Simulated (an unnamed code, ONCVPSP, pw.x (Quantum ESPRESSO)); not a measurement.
From atom to crystal: ONCV potential for antimony

antimony, optimised norm-conserving Vanderbilt (ONCV), made with ONCVPSP 4.0.1.1 (patched build) (PBE, scalar-relativistic). Core [Kr] 4d10, reference 5s2 5p3. Waves: 5s: rc 2.05 bohr, ncon 5, nbas 9, qcut 2.7 1/bohr, 2 projectors, debl 3.8 Ha; 5p: rc 2.55 bohr, ncon 4, nbas 7, qcut 3.7 1/bohr, 2 projectors, debl 3.2 Ha; d scattering state at 0.09 Ha: rc 2.60 bohr, ncon 5, nbas 9, qcut 4.1 1/bohr, 3 projectors, debl 4 Ha. Local part: polynomial inside 1.45 bohr (lpopt 5, dvloc0 0 Ha). Core correction: Teter function, fcfact 5, rcfact 1.5.

Crystal test: bcc Sb in pw.x 7.5, no spin, 12³ k-points, Fermi–Dirac smearing 0.01 Ry, cutoffs 120/480 Ry. The reference is all-electron LAPW (unnamed code) with the same functional, mesh and smearing; V0 and B0 come from Birch–Murnaghan fits to the pressures at five volumes. Errors are pseudo minus all-electron; Δ is the rms difference of the E(V) curves that follow from these fits, minima aligned, over ±6 % about the mean V0. Mesh and smearing are coarse, so the numbers serve the comparison and aren't converged zero-temperature values; the lattice is a test structure that the element need not adopt.

All-electron: a0 = 3.792 Å (V0 = 27.25 Å³/atom), B0 = 60.7 GPa.

Task: How far does the potential miss the all-electron equation of state?

Result: mean pressure error (GPa): -0.72; a0 (Å): 3.776; a0 error (%): -0.40; B0 error (%): +0.5; Δ (meV/atom): 4.4. The generator flags a localised state at positive energy (s at 34 eV).

```
V (Å³/atom)  P all-electron (GPa)  P pseudo (GPa)
     25.918                  3.42            2.54
     26.600                  1.55            0.76
     27.282                 -0.06           -0.78
     27.964                 -1.47           -2.12
     28.646                 -2.70           -3.28
```

Task: At the middle volume, how do free energy and pressure move when the wave cutoff is lowered (ecutrho kept at four times it)?

Result:

```
cutoff (Ry)  shift of F (meV/atom)  shift of P (GPa)
         54                  +68.8             -0.31
         72                  +57.6             -0.40
         96                  +11.0             -0.46
```

Timing: one of the runs behind this, made with ONCVPSP, took 3.7 s (wall time) on one thread of AMD EPYC 9R45. Command: `oncvpsp.x < Sb.dat > Sb.out`. The host was shared with other jobs.
